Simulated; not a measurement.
Program: an electronic-structure code.

Input file:

```yaml
crystal:
  periodic: [false, false, false]
  atoms:
    - { symbol: Al, position_ang: [0.024252, 0.187489, 0.005959] }
    - { symbol: F, position_ang: [-0.118831, 0.651328, 1.595156] }
    - { symbol: H, position_ang: [1.480341, 0.14225, -0.608324] }
    - { symbol: H, position_ang: [-1.314355, -0.066408, -0.796214] }
    - { symbol: P, position_ang: [0.213617, -3.185979, 1.209406] }
    - { symbol: H, position_ang: [-0.71528, -2.842094, 0.183303] }
    - { symbol: H, position_ang: [1.347525, -2.722404, 0.481019] }
    - { symbol: H, position_ang: [0.04023, -1.963783, 1.921293] }
basis:
  gaussian: { orbitals: "6-31G*" }
hamiltonian:
  xc: b3lyp
neb:
  order_check: false
  images: 7
  f_tol: 0.05
  max_iterations: 8
  final_atoms:
    - { symbol: H, position_ang: [-0.06690949, -0.82966697, 2.16780882] }
    - { symbol: H, position_ang: [1.40250569, -3.1444198, 0.31711998] }
    - { symbol: H, position_ang: [-0.73152659, -3.34740685, 0.11629944] }
    - { symbol: P, position_ang: [0.21398794, -2.57366445, 0.82857397] }
    - { symbol: H, position_ang: [-1.30739477, 0.0595853, -0.71250068] }
    - { symbol: H, position_ang: [1.47356283, 0.31802786, -0.47192037] }
    - { symbol: F, position_ang: [-0.12127626, 0.09741805, 1.85987291] }
    - { symbol: Al, position_ang: [0.09454966, -0.37947415, -0.11365607] }
  initial_path: idpp
```

Run as:

```bash
$ dft run input.yaml --threads 1 --pin off --max-ram 2048MiB --backend cpu --events-out ev --progress --plain --runs-dir out
```

Problem. What happens when this is run?

Solution. The input was rejected before any iteration.

```
Error: 6 input errors — fix all and re-run
  1. invalid value for `neb.final_atoms`: atom 0 is H but atom 0 of crystal.atoms is Al — the final endpoint must list the same atoms in the same order
  2. invalid value for `neb.final_atoms`: atom 1 is H but atom 1 of crystal.atoms is F — the final endpoint must list the same atoms in the same order
  3. invalid value for `neb.final_atoms`: atom 3 is P but atom 3 of crystal.atoms is H — the final endpoint must list the same atoms in the same order
  4. invalid value for `neb.final_atoms`: atom 4 is H but atom 4 of crystal.atoms is P — the final endpoint must list the same atoms in the same order
  5. invalid value for `neb.final_atoms`: atom 6 is F but atom 6 of crystal.atoms is H — the final endpoint must list the same atoms in the same order
  6. invalid value for `neb.final_atoms`: atom 7 is Al but atom 7 of crystal.atoms is H — the final endpoint must list the same atoms in the same order
```

Timing: the B3LYP/6-31G* path search behind this (8 atoms in its input) lasted 0.02 s of wall time on one thread of Arm Neoverse V2. The host was shared, so the time is rough. The program was a development build.
